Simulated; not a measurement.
# AlH7Si2: single point from an input written key by key

The task is a single point from an input written key by key, for AlH7Si2.

Program: the Python package of the program. Level of theory: PBE0/def2-SVP. These are calculated values, not measurements.

## (1) The structure

Bond lengths: Al1–Si2 2.309 Å, Si2–Si3 2.214 Å, Al1–H4 1.547 Å, Al1–H5 1.659 Å, Si2–H6 1.486 Å, Si2–H7 1.481 Å, Si3–H8 1.543 Å, Si3–H9 1.503 Å, Si3–H10 1.442 Å. Angles (14 of 15 angles, heavy atoms first): Al1–Si2–Si3 107.3°, Al1–Si2–H6 110.5°, Al1–Si2–H7 110.9°, Si3–Si2–H6 110.4°, Si3–Si2–H7 109.2°, Si2–Al1–H4 117.8°, Si2–Al1–H5 116.8°, Si2–Si3–H8 108.4°, Si2–Si3–H9 110.1°, Si2–Si3–H10 111.3°, H6–Si2–H7 108.6°, H4–Al1–H5 112.8°, H8–Si3–H9 107.5°, H8–Si3–H10 108.7°.

input.yaml, read by the script:

```yaml
crystal:
  periodic: [false, false, false]
  atoms:
    - { symbol: Al, position_ang: [-1.8856, 0.5875, -0.539] }
    - { symbol: Si, position_ang: [0.3955, 0.7662, -0.2318] }
    - { symbol: Si, position_ang: [1.0673, -1.0762, 0.7956] }
    - { symbol: H, position_ang: [-2.4273, -0.7116, -1.1813] }
    - { symbol: H, position_ang: [-2.6783, 1.9462, -1.0667] }
    - { symbol: H, position_ang: [0.7167, 1.9625, 0.589] }
    - { symbol: H, position_ang: [1.0958, 0.8832, -1.5312] }
    - { symbol: H, position_ang: [2.5933, -0.9872, 1.0043] }
    - { symbol: H, position_ang: [0.4298, -1.1709, 2.1535] }
    - { symbol: H, position_ang: [0.7759, -2.2507, 0.0106] }
basis:
  gaussian: { orbitals: def2-SVP }
hamiltonian:
  xc: pbe0
```

## (2) Script

run_deck.py

```python
"""Run AlH7Si2 from an input written out key by key."""

import dft as az


def main() -> None:
    session = az.Session.from_deck("input.yaml")
    data = session.plan(threads=1).execute().report

    for key in ("converged", "free_energy_ev", "reference_energy_ev", "n_frozen", "n_occupied", "n_virtual"):
        print(f"{key:22s} {data[key]}")
    symbols = ["Al", "Si", "Si", "H", "H", "H", "H", "H", "H", "H"]
    field = data["mean_field"]
    print("<S^2> =", round(abs(field["state"]["spin_squared"]), 4), " all-electron relativity setting:", field["relativity"])
    print("passes:", field["passes"])
    if "symmetry" in field:
        print("occupied orbitals by irrep:", field["symmetry"]["occupied"])


if __name__ == "__main__":
    main()
```

## (3) Launch

Started as:

```console
> python run_deck.py
```

Log:

```text
converged              True
free_energy_ev         -22447.718191279615
reference_energy_ev    -22447.718191279615
n_frozen               0
n_occupied             [24, 24]
n_virtual              [65, 65]
<S^2> = 0.0  all-electron relativity setting: none
passes: {'evaluations': 13, 'products': 11}
occupied orbitals by irrep: [{'A': 24}, {'A': 24}]
```

It took 2.9 s on 1 thread of Arm Neoverse V1, shared host; peak memory 0.2 GiB.

## (4) Size and end state of the run

The report of the run holds:

| item | value |
| --- | --- |
| SCF cycles in all | 15 |
| orbitals | 89 |
| total energy (eV) | -22447.71819 |

## (5) Summary of results

| quantity | value |
| --- | --- |
| total energy | -22447.7182 eV |

The run converged in 15 cycles with 89 orbitals. The geometry is a force-field or estimated start, not a minimum of this method, and the basis set is short of its limit.
